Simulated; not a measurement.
The gradient vanishes at this geometry of [hydrogen peroxide]+.

```xyz
4

O     -0.3787     0.0116     0.7117
O      0.7966     0.0184     0.1233
H     -1.1100    -0.0202     0.0337
H      0.6922    -0.0098    -0.8686
```
Charge +1, spin multiplicity 2.

Task: Minimum or saddle, according to frozen-core CCSD(T)/def2-TZVP, unrestricted as run?

Result: Minimum. Modes (cm⁻¹): 704, 1186, 1382, 1524, 3449, 3467. Another start of this set ends 37.12 kJ/mol lower at this level (same bonds; that end against this one: another conformation, H–O–O–H torsions 180° against 0°; C2h). At this point <S²> of the reference = 0.77.
